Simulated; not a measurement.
Two isomers of C4H6F2: A = `FC1(F)CCC1`, B = `F[C@@H]1CC[C@H]1F`.

Gas-phase electronic energies from the program, PBE0-D4/def2-TZVP geometries. CCSD(T)/CBS is the MP2 limit (def2-TZVPP, def2-QZVPP) plus CCSD(T) − MP2 in def2-TZVPP, frozen cores. Functionals use def2-TZVPP. B3LYP here is the variant with VWN-RPA as its local correlation; programs differ in this.

Question: Which isomer does CCSD(T)/CBS put lower? Give the gap. (An estimate is asked.)

Answer: the program gave: A, by 7.5 kcal/mol.

Question: Give E(B) − E(A) in kcal/mol with B2PLYP, r2SCAN-D4, LDA (SPW92), PBE0-D4, B3LYP-D4, MP2/def2-TZVPP, CCSD(T)/def2-TZVPP. (An estimate is asked.)

Answer: the program gave: B2PLYP 7.4, r2SCAN-D4 8.2, LDA (SPW92) 8.3, PBE0-D4 7.5, B3LYP-D4 7.2, MP2/def2-TZVPP 7.7, CCSD(T)/def2-TZVPP 7.6. None reverses the order clearly.

Question: Does the order hold for the free energy at 298.15 K (harmonic terms from PBE0-D4)? (Best estimate.)

Answer: The calculation gave: Yes: G(B) − G(A) = +8.3 kcal/mol.

Largest T1 diagnostic: 0.011.

At CCSD(T), def2-SVP lies +1.2 kcal/mol from the extrapolated value and def2-TZVPP +0.1 kcal/mol. Leaving LDA and LC-ωPBE aside and taking each functional with its dispersion term where it has one, the values, not all of them listed here, spread over 1.2 kcal/mol, from BLYP-D4 to r2SCAN-D4. LDA lies +1.1 kcal/mol from PBE without D4.

Wall times of runs on species here (12 atoms): BLYP-D4/def2-TZVPP single point (2 runs), 0.85 to 2 s each; r2SCAN-D4/def2-TZVPP single point (2 runs), 1.6 to 4.5 s each; PBE0-D4/def2-TZVP relaxation (2 runs), 7.5 to 15 s each; CCSD(T)/def2-TZVPP single point (2 runs), 78 s to 4.5 min each. They ran on 4 threads of AMD EPYC 9R45 (where recorded). Some hosts were shared with other jobs. The program was a development build.
